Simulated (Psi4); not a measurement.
# UHF/aug-cc-pVDZ run of C2F3 (trifluorovinyl radical), part 2 of 2

Psi4 1.11.

## Step 3: The singlet cation at the same level

Input file job.inp:

```
memory 2.2 GB

molecule m {
  1 1
  F
  C 1 1.296536
  C 2 1.311257 1 129.78232
  F 3 1.317126 2 124.94673 1 0.00555
  F 3 1.31069 2 123.17343 1 -179.9956
  symmetry c1
}

set globals {
  basis aug-cc-pVDZ
  reference rhf
  puream true
  e_convergence 1e-09
  d_convergence 1e-08
  scf_type pk
}

energy_value, wavefunction = gradient("scf", return_wfn=True)
print_variables()
```

Started as:

```
psi4 -n 1 job.inp job.out
```

job.out:

```text
Psi4 1.11 release

gradient() will perform analytic gradient computation.

   => Loading Basis Set <=

    Name: AUG-CC-PVDZ
    Role: ORBITAL
    Keyword: BASIS

         ---------------------------------------------------------
                                   SCF
                              RHF Reference
                        1 Threads,   2098 MiB Core
         ---------------------------------------------------------

  ==> Geometry <==

    Molecular point group: c1
    Full point group: C1

    Geometry (in Angstrom), charge = 1, multiplicity = 1:

       Center              X                  Y                   Z               Mass
    ------------   -----------------  -----------------  -----------------  -----------------
         F           -0.000004768649     0.884675067147    -1.734363030014    18.998403162730
         C           -0.000004768649     0.884675067147    -0.437827030014    12.000000000000
         C           -0.000004768649    -0.123001034431     0.401210391295    12.000000000000
         F            0.000099810389    -1.393620738444     0.054300523012    18.998403162730
         F           -0.000089017678     0.027847954068     1.703190748932    18.998403162730

  Running in c1 symmetry.

  Rotational constants: A =      0.37935  B =      0.12631  C =      0.09476 [cm^-1]
  Rotational constants: A =  11372.64040  B =   3786.61833  C =   2840.76216 [MHz]
  Nuclear repulsion =  163.403984333846438

  Charge       = 1
  Multiplicity = 1
  Electrons    = 38
  Nalpha       = 19
  Nbeta        = 19

  ==> Algorithm <==

  SCF Algorithm Type is PK.
  DIIS enabled.
  MOM disabled.
  Fractional occupation disabled.
  Guess Type is SAD.
  Energy threshold   = 1.00e-09
  Density threshold  = 1.00e-08
  Integral threshold = 1.00e-12

  ==> Primary Basis <==

  Basis Set: AUG-CC-PVDZ
    Blend: AUG-CC-PVDZ
    Number of shells: 45
    Number of basis functions: 115
    Number of Cartesian functions: 125
    Spherical Harmonics?: true
    Max angular momentum: 2

  ==> Integral Setup <==

  Using in-core PK algorithm.
   Calculation information:
      Number of atoms:                   5
      Number of AO shells:              45
      Number of primitives:            125
      Number of atomic orbitals:       125
      Number of basis functions:       115

      Integral cutoff                 1.00e-12
      Number of threads:                 1

  Performing in-core PK
  Using 44495570 doubles for integral storage.
  We computed 515829 shell quartets total.
  Whereas there are 536130 unique shell quartets.

  ==> DiskJK: Disk-Based J/K Matrices <==

    J tasked:                  Yes
    K tasked:                  Yes
    wK tasked:                  No
    Memory [MiB]:             1573
    Schwarz Cutoff:          1E-12

  Minimum eigenvalue in the overlap matrix is 1.1975595034E-04.
  Reciprocal condition number of the overlap matrix is 1.6802678735E-05.
    Using symmetric orthogonalization.

  ==> Pre-Iterations <==

  SCF Guess: Superposition of Atomic Densities via on-the-fly atomic UHF (no occupation information).

   -------------------------
    Irrep   Nso     Nmo
   -------------------------
     A        115     115
   -------------------------
    Total     115     115
   -------------------------

  ==> Iterations <==

                        Total Energy        Delta E     RMS |[F,P]|

   @RHF iter SAD:  -373.27782369648725   -3.73278e+02   0.00000e+00
   @RHF iter   1:  -373.40186756320242   -1.24044e-01   4.18908e-03 DIIS/ADIIS
   @RHF iter   2:  -373.49347870291149   -9.16111e-02   2.42801e-03 DIIS/ADIIS
   @RHF iter   3:  -373.52207850477964   -2.85998e-02   6.08330e-04 DIIS/ADIIS
   @RHF iter   4:  -373.52468504046715   -2.60654e-03   1.82522e-04 DIIS/ADIIS
   @RHF iter   5:  -373.52522129875763   -5.36258e-04   7.91964e-05 DIIS
   @RHF iter   6:  -373.52531197322054   -9.06745e-05   3.18331e-05 DIIS
   @RHF iter   7:  -373.52533096982381   -1.89966e-05   9.00533e-06 DIIS
   @RHF iter   8:  -373.52533280001745   -1.83019e-06   3.73141e-06 DIIS
   @RHF iter   9:  -373.52533308144672   -2.81429e-07   1.25037e-06 DIIS
   @RHF iter  10:  -373.52533311582420   -3.43775e-08   2.88761e-07 DIIS
   @RHF iter  11:  -373.52533311743173   -1.60753e-09   9.80277e-08 DIIS
   @RHF iter  12:  -373.52533311757594   -1.44212e-10   4.48815e-08 DIIS
   @RHF iter  13:  -373.52533311764432   -6.83826e-11   3.16481e-08 DIIS
   @RHF iter  14:  -373.52533311772061   -7.62839e-11   2.94342e-08 DIIS
   @RHF iter  15:  -373.52533311780815   -8.75389e-11   2.86326e-08 DIIS
   @RHF iter  16:  -373.52533311793599   -1.27841e-10   2.76546e-08 DIIS
   @RHF iter  17:  -373.52533311847725   -5.41263e-10   2.31374e-08 DIIS
   @RHF iter  18:  -373.52533311935269   -8.75445e-10   1.34877e-08 DIIS
   @RHF iter  19:  -373.52533311956347   -2.10775e-10   4.85047e-09 DIIS
  Energy and wave function converged.

  ==> Post-Iterations <==

    Orbital Energies [Eh]
    ---------------------

    Doubly Occupied:

       1A    -26.730628     2A    -26.657580     3A    -26.639237
       4A    -11.799400     5A    -11.787566     6A     -2.022315
       7A     -1.991672     8A     -1.926476     9A     -1.414381
      10A     -1.185129    11A     -1.132667    12A     -1.083914
      13A     -1.083709    14A     -1.035515    15A     -1.029544
      16A     -0.967396    17A     -0.959601    18A     -0.939992
      19A     -0.735424

    Virtual:

      20A     -0.364434    21A     -0.120254    22A     -0.111696
      23A     -0.077024    24A     -0.070603    25A     -0.065249
      26A     -0.022927    27A     -0.017872    28A     -0.016234
      29A      0.003708    30A      0.052392    31A      0.076802
      32A      0.077385    33A      0.104693    34A      0.118997
      35A      0.130222    36A      0.141556    37A      0.161457
      38A      0.179778    39A      0.180663    40A      0.187743
      41A      0.208810    42A      0.227255    43A      0.243398
      44A      0.244764    45A      0.284986    46A      0.344051
      47A      0.376140    48A      0.383181    49A      0.403643
      50A      0.435560    51A      0.449626    52A      0.482823
      53A      0.489642    54A      0.551549    55A      0.603074
      56A      0.646893    57A      0.693984    58A      0.728140
      59A      0.778499    60A      0.798006    61A      0.831625
      62A      0.961818    63A      1.078350    64A      1.110331
      65A      1.135690    66A      1.169906    67A      1.171276
      68A      1.217915    69A      1.223712    70A      1.238992
      71A      1.244772    72A      1.305139    73A      1.309063
      74A      1.391188    75A      1.397401    76A      1.428307
      77A      1.442258    78A      1.488962    79A      1.513917
      80A      1.536642    81A      1.603416    82A      1.629485
      83A      1.653144    84A      1.724486    85A      1.740781
      86A      1.768086    87A      1.805967    88A      1.908692
      89A      2.001022    90A      2.039718    91A      2.103727
      92A      2.171583    93A      2.208211    94A      2.295149
      95A      2.414475    96A      2.620899    97A      2.661928
      98A      3.167224    99A      3.211344   100A      3.578028
     101A      4.565163   102A      4.573047   103A      4.628318
     104A      4.637126   105A      4.646801   106A      4.662892
     107A      4.674572   108A      4.698803   109A      4.703173
     110A      4.711629   111A      4.728752   112A      4.733497
     113A      4.820068   114A      4.849753   115A      4.957524

    Final Occupation by Irrep:
              A
    DOCC [    19 ]
    NA   [    19 ]
    NB   [    19 ]

  @RHF Final Energy:  -373.52533311956347

   => Energetics <=

    Nuclear Repulsion Energy =            163.4039843338464379
    One-Electron Energy =                -831.6143441911090122
    Two-Electron Energy =                 294.6850267376991042
    Total Energy =                       -373.5253331195634701

Computation Completed

Properties will be evaluated at   0.000000,   0.000000,   0.000000 [a0]

Properties computed using the SCF density matrix

 Multipole Moments:

 ------------------------------------------------------------------------------------
     Multipole            Electronic (a.u.)      Nuclear  (a.u.)        Total (a.u.)
 ------------------------------------------------------------------------------------

 L = 1.  Multiply by 2.5417464519 to convert [e a0] to [Debye]
 Dipole X            :         -0.0004069           -0.0000057           -0.0004126
 Dipole Y            :          0.8222852            0.4538456            1.2761307
 Dipole Z            :         -0.3720805           -0.0218181           -0.3938986
 Magnitude           :                                                    1.3355396

 ------------------------------------------------------------------------------------

	total time  =          4 seconds =       0.07 minutes

         ------------------------------------------------------------
                                   SCF GRAD
         ------------------------------------------------------------

  ==> Geometry <==

    Molecular point group: c1
    Full point group: C1

    Geometry (in Angstrom), charge = 1, multiplicity = 1:

       Center              X                  Y                   Z               Mass
    ------------   -----------------  -----------------  -----------------  -----------------
         F           -0.000004768649     0.884675067147    -1.734363030014    18.998403162730
         C           -0.000004768649     0.884675067147    -0.437827030014    12.000000000000
         C           -0.000004768649    -0.123001034431     0.401210391295    12.000000000000
         F            0.000099810389    -1.393620738444     0.054300523012    18.998403162730
         F           -0.000089017678     0.027847954068     1.703190748932    18.998403162730

  Nuclear repulsion =  163.403984333846438

  ==> Basis Set <==

  Basis Set: AUG-CC-PVDZ
    Blend: AUG-CC-PVDZ
    Number of shells: 45
    Number of basis functions: 115
    Number of Cartesian functions: 125
    Spherical Harmonics?: true
    Max angular momentum: 2

  ==> DirectJKGrad: Integral-Direct SCF Gradients <==

    Gradient:                    1
    J tasked:                  Yes
    K tasked:                  Yes
    wK tasked:                  No
    Integrals threads:           1
    Schwarz Cutoff:          1E-12

  -Total Gradient:
     Atom            X                  Y                   Z
    ------   -----------------  -----------------  -----------------
       1        0.000038374325    -0.045790689516    -0.083575391986
       2       -0.000076211091     0.083918927218     0.131953986014
       3        0.000057098484     0.031771806444    -0.104653635251
       4       -0.000023821545    -0.068921500574     0.005082929942
       5        0.000004559827    -0.000978543573     0.051192111278

	total time  =          6 seconds =       0.10 minutes

  Variable Map:
  ----------------------------------------------------------------------------
  "CURRENT ENERGY"           =>    -373.525333119563
  "CURRENT REFERENCE ENERGY" =>    -373.525333119563
  "DD SOLVATION ENERGY"      =>       0.000000000000
  "HF KINETIC ENERGY"        =>     372.818828961345
  "HF POTENTIAL ENERGY"      =>    -746.344162080908
  "HF TOTAL ENERGY"          =>    -373.525333119563
  "HF VIRIAL RATIO"          =>       2.001895033468
  "NUCLEAR REPULSION ENERGY" =>     163.403984333846
  "ONE-ELECTRON ENERGY"      =>    -831.614344191109
  "PCM POLARIZATION ENERGY"  =>       0.000000000000
  "PE ENERGY"                =>       0.000000000000
  "SCF ITERATION ENERGY"     =>    -373.525333119563
  "SCF ITERATIONS"           =>      19.000000000000
  "SCF TOTAL ENERGY"         =>    -373.525333119563
  "TWO-ELECTRON ENERGY"      =>     294.685026737699

  Array Variable Map:
  ----------------------------------------------------------------------------
  "CURRENT DIPOLE"           =>      -0.000412606642 ... -0.393898593417 1 by 3
  "CURRENT GRADIENT"         =>       0.000038374325 ... 0.051192111278 5 by 3
  "HF TOTAL GRADIENT"        =>       0.000038374325 ... 0.051192111278 5 by 3
  "SCF DIPOLE"               =>      -0.000412606642 ... -0.393898593417 1 by 3
  "SCF TOTAL ENERGIES"       =>    -373.277823696487 ... -373.525333119563 1 by 20
  "SCF TOTAL GRADIENT"       =>       0.000038374325 ... 0.051192111278 5 by 3

    Psi4 run time: 0:00:10.42
```

Run time: 11 s. Hardware: 1 thread of Intel Xeon 6975P-C (Granite Rapids), shared host; peak memory 0.53 GiB.

## Step 4: What came out

This closing draws on all 2 parts.

At UHF/aug-cc-pVDZ:

```
                                          quantity          value
                        doublet C2F3: total energy  -373.96909 Eh
                       doublet C2F3: dipole moment         0.60 D
  doublet C2F3: HOMO energy (highest over α and β)      -11.12 eV
   doublet C2F3: LUMO energy (lowest over α and β)        0.93 eV
                                doublet C2F3: ⟨S²⟩          0.937
            doublet C2F3: largest force on an atom     1.001 eV/Å
                      singlet cation: total energy  -373.52533 Eh
                       singlet cation: HOMO energy      -20.01 eV
                       singlet cation: LUMO energy       -9.92 eV
                     singlet cation: HOMO–LUMO gap       10.10 eV
          singlet cation: largest force on an atom     8.041 eV/Å
vertical ionisation energy (to the singlet cation)      12.075 eV
```

The vertical ionisation energy comes to 12.08 eV (278 kcal/mol). The largest force (doublet C2F3) is 1.00 eV/Å: the shape isn't a stationary point for this species at this level. Only the singlet of the ionised species was computed; a triplet could lie lower. ⟨S²⟩ (doublet C2F3) is 0.94 where a pure doublet has 0.75: the reference is spin-contaminated.
